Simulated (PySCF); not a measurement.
# CH3S···C3H3: magnetic exchange, part 2 of 2

PySCF 2.14.0. Atoms count from 0. Earlier steps stand in the parts before.

### 4 Magnetic exchange: BHandHLYP/def2-SVP

Job settings and geometry (Å):

```
{"job": {"kind": "bs", "xc": "BHandHLYP", "grid": 1, "basis": "def2-SVP", "rks": true}, "charge": 0, "high_spin_multiplicity": 3, "spin_sites": [[[0, 1, 2, 3, 4], 1], [[5, 6, 7, 8, 9, 10], 1]]}
S     -0.747900    -0.000000    -2.264500
C      1.044400    -0.000100    -2.264600
H      1.396800     0.747000    -2.971200
H      1.396800    -0.985600    -2.558100
H      1.397000     0.238600    -1.264400
C     -0.747900    -0.000000     0.812500
C     -0.747200    -0.000400     2.164400
C     -0.747700     0.000100     3.383700
H     -1.673000     0.000100     0.265300
H      0.176900     0.000100     0.264800
H     -0.748100     0.000200     4.432000
```

Level: BHandHLYP/def2-SVP high-spin, broken-symmetry and restricted single points, gas phase.

The log of the run:

```text
high-spin state, multiplicity 3
final grid: 41872 points
cycle   1  E = -553.7073947686  dE = -1.205e-02  |g| = 4.418e-02  |ddm| = 4.353e-01
cycle   2  E = -553.7092306184  dE = -1.836e-03  |g| = 3.057e-02  |ddm| = 8.625e-02
cycle   3  E = -553.7099916055  dE = -7.610e-04  |g| = 1.368e-02  |ddm| = 3.601e-02
cycle   4  E = -553.7104784811  dE = -4.869e-04  |g| = 9.855e-03  |ddm| = 3.834e-02
cycle   5  E = -553.7107154380  dE = -2.370e-04  |g| = 4.816e-03  |ddm| = 2.994e-02
cycle   6  E = -553.7107773718  dE = -6.193e-05  |g| = 2.990e-03  |ddm| = 1.443e-02
cycle   7  E = -553.7108073188  dE = -2.995e-05  |g| = 9.507e-04  |ddm| = 1.280e-02
cycle   8  E = -553.7108116661  dE = -4.347e-06  |g| = 2.701e-04  |ddm| = 5.609e-03
cycle   9  E = -553.7108118462  dE = -1.801e-07  |g| = 7.140e-05  |ddm| = 1.096e-03
cycle  10  E = -553.7108118577  dE = -1.149e-08  |g| = 2.952e-05  |ddm| = 2.246e-04
cycle  11  E = -553.7108118621  dE = -4.406e-09  |g| = 2.214e-05  |ddm| = 1.260e-04
converged SCF energy = -553.7108118621

broken-symmetry state, M_S = 0, start: spins of the second site flipped
final grid: 41872 points
cycle   1  E = -553.7086026519  dE = -6.771e-03  |g| = 2.628e-02  |ddm| = 1.451e-01
cycle   2  E = -553.7098886875  dE = -1.286e-03  |g| = 1.369e-02  |ddm| = 5.439e-02
cycle   3  E = -553.7104310260  dE = -5.423e-04  |g| = 5.560e-03  |ddm| = 4.623e-02
cycle   4  E = -553.7104978522  dE = -6.683e-05  |g| = 4.203e-03  |ddm| = 1.360e-02
cycle   5  E = -553.7105317575  dE = -3.391e-05  |g| = 2.423e-03  |ddm| = 1.007e-02
cycle   6  E = -553.7105466891  dE = -1.493e-05  |g| = 1.202e-03  |ddm| = 6.580e-03
cycle   7  E = -553.7105553964  dE = -8.707e-06  |g| = 2.889e-04  |ddm| = 9.014e-03
cycle   8  E = -553.7105556508  dE = -2.544e-07  |g| = 1.713e-04  |ddm| = 1.054e-03
cycle   9  E = -553.7105557930  dE = -1.422e-07  |g| = 1.135e-04  |ddm| = 7.804e-04
cycle  10  E = -553.7105558930  dE = -9.999e-08  |g| = 9.970e-05  |ddm| = 6.331e-04
cycle  11  E = -553.7105559905  dE = -9.756e-08  |g| = 9.602e-05  |ddm| = 6.482e-04
cycle  12  E = -553.7105561308  dE = -1.403e-07  |g| = 9.412e-05  |ddm| = 9.532e-04
cycle  13  E = -553.7105563152  dE = -1.844e-07  |g| = 9.273e-05  |ddm| = 1.275e-03
cycle  14  E = -553.7105568406  dE = -5.253e-07  |g| = 8.904e-05  |ddm| = 3.764e-03
cycle  15  E = -553.7105579836  dE = -1.143e-06  |g| = 8.106e-05  |ddm| = 9.041e-03
cycle  16  E = -553.7105597374  dE = -1.754e-06  |g| = 7.409e-05  |ddm| = 1.773e-02
cycle  17  E = -553.7105598469  dE = -1.094e-07  |g| = 6.379e-05  |ddm| = 1.359e-03
cycle  18  E = -553.7105611249  dE = -1.278e-06  |g| = 9.024e-05  |ddm| = 2.405e-02
cycle  19  E = -553.7105611984  dE = -7.351e-08  |g| = 5.064e-05  |ddm| = 2.644e-03
cycle  20  E = -553.7105613193  dE = -1.209e-07  |g| = 6.362e-05  |ddm| = 8.515e-03
cycle  21  E = -553.7105613190  dE =  3.331e-10  |g| = 2.839e-05  |ddm| = 5.574e-04
converged SCF energy = -553.7105613190

<S^2> high spin = 2.0501, broken symmetry = 1.0498
E(HS) - E(BS) = -54.99 cm-1
J_noodleman = 54.99 cm-1
J_unprojected = 27.49 cm-1
J_yamaguchi = 54.97 cm-1

restricted closed-shell singlet
final grid: 41872 points
cycle   1  E = -550.2544523665  dE =  3.237e+00  |g| = 1.981e+00  |ddm| = 3.987e+00
cycle   2  E = -492.5198888443  dE =  5.773e+01  |g| = 8.210e+00  |ddm| = 2.176e+01
cycle   3  E = -548.2982071599  dE = -5.578e+01  |g| = 2.991e+00  |ddm| = 1.935e+01
cycle   4  E = -553.1048010640  dE = -4.807e+00  |g| = 1.200e+00  |ddm| = 7.734e+00
cycle   5  E = -553.1863058234  dE = -8.150e-02  |g| = 1.011e+00  |ddm| = 1.390e+00
cycle   6  E = -553.4393305179  dE = -2.530e-01  |g| = 6.055e-01  |ddm| = 6.497e-01
cycle   7  E = -553.5178826744  dE = -7.855e-02  |g| = 4.250e-01  |ddm| = 7.804e-01
cycle   8  E = -553.3664710475  dE =  1.514e-01  |g| = 7.349e-01  |ddm| = 2.008e+00
cycle   9  E = -553.4671140958  dE = -1.006e-01  |g| = 5.962e-01  |ddm| = 3.621e-01
cycle  10  E = -553.5101244650  dE = -4.301e-02  |g| = 5.334e-01  |ddm| = 1.463e-01
cycle  11  E = -553.5073085964  dE =  2.816e-03  |g| = 5.402e-01  |ddm| = 3.322e-02
cycle  12  E = -553.4606799676  dE =  4.663e-02  |g| = 6.140e-01  |ddm| = 2.878e-01
cycle  13  E = -553.4901075233  dE = -2.943e-02  |g| = 5.722e-01  |ddm| = 2.522e-01
cycle  14  E = -553.5600024901  dE = -6.989e-02  |g| = 4.340e-01  |ddm| = 3.666e-01
cycle  15  E = -553.5149954973  dE =  4.501e-02  |g| = 5.236e-01  |ddm| = 2.604e-01
cycle  16  E = -553.5783530766  dE = -6.336e-02  |g| = 3.919e-01  |ddm| = 2.847e-01
cycle  17  E = -553.6391253150  dE = -6.077e-02  |g| = 1.199e-01  |ddm| = 8.554e-01
cycle  18  E = -553.6459802746  dE = -6.855e-03  |g| = 2.188e-02  |ddm| = 2.465e-01
cycle  19  E = -553.6461829423  dE = -2.027e-04  |g| = 4.575e-03  |ddm| = 2.705e-02
cycle  20  E = -553.6461940066  dE = -1.106e-05  |g| = 1.652e-03  |ddm| = 1.124e-02
cycle  21  E = -553.6461965190  dE = -2.512e-06  |g| = 7.462e-04  |ddm| = 4.769e-03
cycle  22  E = -553.6461981158  dE = -1.597e-06  |g| = 3.792e-04  |ddm| = 4.724e-03
cycle  23  E = -553.6462002360  dE = -2.120e-06  |g| = 4.072e-04  |ddm| = 7.928e-03
cycle  24  E = -553.6462032732  dE = -3.037e-06  |g| = 3.765e-04  |ddm| = 1.454e-02
cycle  25  E = -553.6462058198  dE = -2.547e-06  |g| = 1.570e-04  |ddm| = 2.542e-02
cycle  26  E = -553.6462058945  dE = -7.469e-08  |g| = 7.913e-05  |ddm| = 3.183e-03
cycle  27  E = -553.6462059062  dE = -1.170e-08  |g| = 2.762e-05  |ddm| = 1.462e-03
cycle  28  E = -553.6462059070  dE = -8.697e-10  |g| = 1.198e-05  |ddm| = 5.154e-04
converged SCF energy = -553.6462059070
```

Wall time 14 s (1 thread of Arm Neoverse V1, shared host); peak memory 0.38 GiB.

Key values:

```csv
quantity,value
J (Yamaguchi),55 cm⁻¹
"low less high spin, projected",0.3 kcal/mol
closed shell less high spin (no spin gap: the broken-symmetry state lies far lower),40.5 kcal/mol
```

### 5 Magnetic exchange: CASSCF and SC-NEVPT2/def2-SVP (6,6)

Settings changed since step 4:

```diff
@@ -1,2 +1,2 @@
-{"job": {"kind": "bs", "xc": "BHandHLYP", "grid": 1, "basis": "def2-SVP", "rks": true}, "charge": 0, "high_spin_multiplicity": 3, "spin_sites": [[[0, 1, 2, 3, 4], 1], [[5, 6, 7, 8, 9, 10], 1]]}
+{"job": {"kind": "cas", "basis": "def2-SVP", "active": "natural", "max": 6, "thr": 0.008, "zfs": false}, "charge": 0, "high_spin_multiplicity": 3, "spin_sites": [[[0, 1, 2, 3, 4], 1], [[5, 6, 7, 8, 9, 10], 1]]}
 S     -0.747900    -0.000000    -2.264500
```

Level: CASSCF and SC-NEVPT2/def2-SVP spin states, gas phase.

The log of the run:

```text
start orbitals: natural orbitals of the high-spin HF determinant (converged)
active space: 6 electrons in 6 orbitals, 20 closed; orbitals optimised for multiplicities 3 1
macro   0  E = -552.1661999768  dE =  0.000e+00  |g| = 8.283e-02
macro   1  E = -552.1697350574  dE = -3.535e-03  |g| = 2.962e-02
macro   2  E = -552.1701665333  dE = -4.315e-04  |g| = 8.326e-03
macro   3  E = -552.1701781343  dE = -1.160e-05  |g| = 2.712e-03
macro   4  E = -552.1701795230  dE = -1.389e-06  |g| = 4.667e-04
macro   5  E = -552.1701795802  dE = -5.717e-08  |g| = 1.898e-04
CASSCF converged, mean energy = -552.1701795802
2S+1 = 3  root 0  E(CAS) = -552.17054446  E(NEVPT2) = -552.73554288  occupations 1.938 1.935 1.002 1.000 0.063 0.062
2S+1 = 1  root 0  E(CAS) = -552.16981470  E(NEVPT2) = -552.73489768  occupations 1.938 1.935 1.012 0.989 0.063 0.062
```

It took 1.4 s on 1 thread of Arm Neoverse V1, shared host; peak memory 0.38 GiB.

From this job:

```csv
quantity,value
J (CASSCF),80 cm⁻¹
J (NEVPT2),71 cm⁻¹
low less high spin (NEVPT2),0.4 kcal/mol
diradical index y0,0.99
```

### 6 Magnetic exchange: CASSCF and SC-NEVPT2/def2-SVP (4,4)

Settings changed since step 5:

```diff
@@ -1,2 +1,2 @@
-{"job": {"kind": "cas", "basis": "def2-SVP", "active": "natural", "max": 6, "thr": 0.008, "zfs": false}, "charge": 0, "high_spin_multiplicity": 3, "spin_sites": [[[0, 1, 2, 3, 4], 1], [[5, 6, 7, 8, 9, 10], 1]]}
+{"job": {"kind": "cas", "basis": "def2-SVP", "active": "natural", "zfs": true, "max": 6, "thr": 0.05}, "charge": 0, "high_spin_multiplicity": 3, "spin_sites": [[[0, 1, 2, 3, 4], 1], [[5, 6, 7, 8, 9, 10], 1]]}
 S     -0.747900    -0.000000    -2.264500
```

Level: CASSCF and SC-NEVPT2/def2-SVP spin states, gas phase.

The log of the run:

```text
start orbitals: natural orbitals of the high-spin HF determinant (converged)
active space: 4 electrons in 4 orbitals, 21 closed; orbitals optimised for multiplicities 3 1
macro   0  E = -552.1276242893  dE =  0.000e+00  |g| = 3.728e-02
macro   1  E = -552.1280762370  dE = -4.519e-04  |g| = 1.191e-02
macro   2  E = -552.1281369512  dE = -6.071e-05  |g| = 3.188e-03
macro   3  E = -552.1281390471  dE = -2.096e-06  |g| = 1.032e-03
macro   4  E = -552.1281393244  dE = -2.773e-07  |g| = 2.722e-04
macro   5  E = -552.1281393616  dE = -3.719e-08  |g| = 1.959e-04
CASSCF converged, mean energy = -552.1281393616
2S+1 = 3  root 0  E(CAS) = -552.12848415  E(NEVPT2) = -552.73931008  occupations 1.933 1.000 1.000 0.067
2S+1 = 3  root 1  E(CAS) = -551.96381663  E(NEVPT2) = -552.57704762  occupations 1.522 1.172 1.000 0.306
2S+1 = 1  root 0  E(CAS) = -552.12779457  E(NEVPT2) = -552.73864629  occupations 1.933 1.011 0.989 0.067
2S+1 = 1  root 1  E(CAS) = -551.96364704  E(NEVPT2) = -552.57686722  occupations 1.520 1.173 1.000 0.306
2S+1 = 1  root 2  E(CAS) = -551.90378145  E(NEVPT2) = -552.59404873  occupations 2.000 1.923 0.068 0.009
D(spin-spin) = -0.0659 cm-1, E/D = 0.066
D(spin-orbit) = 0.0026 cm-1, D(total) = -0.0672 cm-1, E/D = 0.084
```

Run time: 4.3 s. Hardware: 1 thread of Arm Neoverse V1, shared host; peak memory 0.38 GiB.

From this job:

```csv
quantity,value
J (CASSCF),76 cm⁻¹
J (NEVPT2),73 cm⁻¹
low less high spin (NEVPT2),0.4 kcal/mol
diradical index y0,0.99
zero-field D,-0.067 cm⁻¹
```

### 7 Magnetic exchange: CASSCF and SC-NEVPT2/def2-SVP, X2C (6,6)

Settings changed since step 6:

```diff
@@ -1,2 +1,2 @@
-{"job": {"kind": "cas", "basis": "def2-SVP", "active": "natural", "zfs": true, "max": 6, "thr": 0.05}, "charge": 0, "high_spin_multiplicity": 3, "spin_sites": [[[0, 1, 2, 3, 4], 1], [[5, 6, 7, 8, 9, 10], 1]]}
+{"job": {"kind": "cas", "basis": "def2-SVP", "active": "natural", "zfs": true, "x2c": true, "max": 6, "thr": 0.02}, "charge": 0, "high_spin_multiplicity": 3, "spin_sites": [[[0, 1, 2, 3, 4], 1], [[5, 6, 7, 8, 9, 10], 1]]}
 S     -0.747900    -0.000000    -2.264500
```

Level: CASSCF and SC-NEVPT2/def2-SVP spin states, scalar X2C, gas phase.

The log of the run:

```text
start orbitals: natural orbitals of the high-spin HF determinant (converged)
active space: 6 electrons in 6 orbitals, 20 closed; orbitals optimised for multiplicities 3 1
macro   0  E = -553.1861583522  dE =  0.000e+00  |g| = 8.281e-02
macro   1  E = -553.1896918393  dE = -3.533e-03  |g| = 2.961e-02
macro   2  E = -553.1901232229  dE = -4.314e-04  |g| = 8.326e-03
macro   3  E = -553.1901348290  dE = -1.161e-05  |g| = 2.712e-03
macro   4  E = -553.1901362180  dE = -1.389e-06  |g| = 4.660e-04
macro   5  E = -553.1901362747  dE = -5.671e-08  |g| = 1.885e-04
CASSCF converged, mean energy = -553.1901362747
2S+1 = 3  root 0  E(CAS) = -553.19050007  E(NEVPT2) = -553.75571600  occupations 1.938 1.935 1.002 1.000 0.063 0.062
2S+1 = 3  root 1  E(CAS) = -553.01454334  E(NEVPT2) = -553.60242133  occupations 1.915 1.611 1.149 1.000 0.240 0.085
2S+1 = 1  root 0  E(CAS) = -553.18977248  E(NEVPT2) = -553.75507275  occupations 1.938 1.935 1.012 0.989 0.063 0.062
2S+1 = 1  root 1  E(CAS) = -553.01441130  E(NEVPT2) = -553.60265847  occupations 1.918 1.620 1.143 1.000 0.236 0.082
2S+1 = 1  root 2  E(CAS) = -553.01436252  E(NEVPT2) = -553.61684316  occupations 1.970 1.896 1.028 0.979 0.088 0.038
D(spin-spin) = -0.0695 cm-1, E/D = 0.068
D(spin-orbit) = 0.0006 cm-1, D(total) = -0.0689 cm-1, E/D = 0.069
```

Run time: 4.9 s. Hardware: 1 thread of Arm Neoverse V1, shared host; peak memory 0.38 GiB.

In short:

```csv
quantity,value
J (CASSCF),80 cm⁻¹
J (NEVPT2),71 cm⁻¹
low less high spin (NEVPT2),0.4 kcal/mol
diradical index y0,0.99
zero-field D,-0.069 cm⁻¹
```

### 8 The levels compared

J for H = −2J S1·S2; the gap is low spin less high spin (projected; unprojected where the broken-symmetry state collapsed; or NEVPT2):

```csv
step,level,geometry,J (cm⁻¹),gap (kcal/mol),time
2,"CASSCF and SC-NEVPT2/def2-SVP (2,2)",one,84,0.5,4.6 s
3,HF/def2-SVP,one,84,0.5,2.9 s
4,BHandHLYP/def2-SVP,one,55,0.3,14 s
5,"CASSCF and SC-NEVPT2/def2-SVP (6,6)",one,71,0.4,1.4 s
6,"CASSCF and SC-NEVPT2/def2-SVP (4,4)",one,73,0.4,4.3 s
7,"CASSCF and SC-NEVPT2/def2-SVP, X2C (6,6)",one,71,0.4,4.9 s
```

CASSCF times leave out a start SCF that an earlier step had already made.

### 9 Results

The summary covers parts 1 to 2.

```
                                                                 quantity                                                                     value
                 J (CASSCF) (step 2, CASSCF and SC-NEVPT2/def2-SVP (2,2))                                                                   87 cm⁻¹
                 J (NEVPT2) (step 2, CASSCF and SC-NEVPT2/def2-SVP (2,2))                                                                   84 cm⁻¹
low less high spin (NEVPT2) (step 2, CASSCF and SC-NEVPT2/def2-SVP (2,2))                                                              0.5 kcal/mol
         diradical index y0 (step 2, CASSCF and SC-NEVPT2/def2-SVP (2,2))                                                                      0.99
                                                                        J  55 (BHandHLYP/def2-SVP) to 84 cm⁻¹ (CASSCF and SC-NEVPT2/def2-SVP (2,2))
```

In words: In step 3 the high-spin state is spin-contaminated, so its J is rough. The levels with a meaningful J put the high-spin state lower (ferromagnetic coupling), from 55 to 84 cm⁻¹.
